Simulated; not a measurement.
Pulling on the O1–H2 bond in OH (multiplicity 2 held). Energies count from the point at 0.977 Å.


Restricted levels (R-, RO-) in cc, def2 and unpolarised 6-31G sets keep to the state of the molecule at rest. Unrestricted levels (U-) break spin symmetry where that is lower. Active spaces are followed from rest. Full CI gives the lowest state of the spin. Curves can end on different states.

Cores are frozen in the correlated methods.

The values were computed with an electronic-structure code (Gaussian basis) for Hartree–Fock, density functionals and correlated methods. Each number belongs to the level named beside it.

Energies in kJ/mol.

```json
[
 {"R (Å)": "0.781", "U-HF/cc-pVDZ": "129", "RO-MP2/cc-pVDZ": "146", "U-CCSD(T)/cc-pVDZ": "150", "CASSCF(7,5)/cc-pVDZ": "149", "FCI/cc-pVDZ": "150"},
 {"R (Å)": "0.879", "U-HF/cc-pVDZ": "19", "RO-MP2/cc-pVDZ": "28", "U-CCSD(T)/cc-pVDZ": "30", "CASSCF(7,5)/cc-pVDZ": "30", "FCI/cc-pVDZ": "30"},
 {"R (Å)": "0.977", "U-HF/cc-pVDZ": "0", "RO-MP2/cc-pVDZ": "0", "U-CCSD(T)/cc-pVDZ": "0", "CASSCF(7,5)/cc-pVDZ": "0", "FCI/cc-pVDZ": "0"},
 {"R (Å)": "1.074", "U-HF/cc-pVDZ": "28", "RO-MP2/cc-pVDZ": "19", "U-CCSD(T)/cc-pVDZ": "17", "CASSCF(7,5)/cc-pVDZ": "15", "FCI/cc-pVDZ": "16"},
 {"R (Å)": "1.172", "U-HF/cc-pVDZ": "78", "RO-MP2/cc-pVDZ": "62", "U-CCSD(T)/cc-pVDZ": "56", "CASSCF(7,5)/cc-pVDZ": "51", "FCI/cc-pVDZ": "55"},
 {"R (Å)": "1.319", "U-HF/cc-pVDZ": "164", "RO-MP2/cc-pVDZ": "143", "U-CCSD(T)/cc-pVDZ": "130", "CASSCF(7,5)/cc-pVDZ": "117", "FCI/cc-pVDZ": "128"},
 {"R (Å)": "1.465", "U-HF/cc-pVDZ": "221", "RO-MP2/cc-pVDZ": "227", "U-CCSD(T)/cc-pVDZ": "203", "CASSCF(7,5)/cc-pVDZ": "180", "FCI/cc-pVDZ": "200"},
 {"R (Å)": "1.709", "U-HF/cc-pVDZ": "256", "RO-MP2/cc-pVDZ": "351", "U-CCSD(T)/cc-pVDZ": "299", "CASSCF(7,5)/cc-pVDZ": "258", "FCI/cc-pVDZ": "293"},
 {"R (Å)": "1.954", "U-HF/cc-pVDZ": "265", "RO-MP2/cc-pVDZ": "446", "U-CCSD(T)/cc-pVDZ": "357", "CASSCF(7,5)/cc-pVDZ": "301", "FCI/cc-pVDZ": "347"},
 {"R (Å)": "2.247", "U-HF/cc-pVDZ": "267", "RO-MP2/cc-pVDZ": "521", "U-CCSD(T)/cc-pVDZ": "384", "CASSCF(7,5)/cc-pVDZ": "323", "FCI/cc-pVDZ": "377"},
 {"R (Å)": "2.637", "U-HF/cc-pVDZ": "268", "RO-MP2/cc-pVDZ": "565", "U-CCSD(T)/cc-pVDZ": "392", "CASSCF(7,5)/cc-pVDZ": "333", "FCI/cc-pVDZ": "390"},
 {"R (Å)": "3.126", "U-HF/cc-pVDZ": "268", "RO-MP2/cc-pVDZ": "547", "U-CCSD(T)/cc-pVDZ": "394", "CASSCF(7,5)/cc-pVDZ": "335", "FCI/cc-pVDZ": "394"},
 {"R (Å)": "3.907", "U-HF/cc-pVDZ": "268", "RO-MP2/cc-pVDZ": "417", "U-CCSD(T)/cc-pVDZ": "394", "CASSCF(7,5)/cc-pVDZ": "336", "FCI/cc-pVDZ": "395"}
]
```

Doubts at one or more of the structures used: a spin-contaminated determinant (U-HF/cc-pVDZ, U-CCSD(T)/cc-pVDZ); a restricted determinant that unrestricted orbitals would lower (RO-MP2/cc-pVDZ); T1 above 0.05 (U-CCSD(T)/cc-pVDZ).

The program is a quantum-chemistry and plane-wave code.
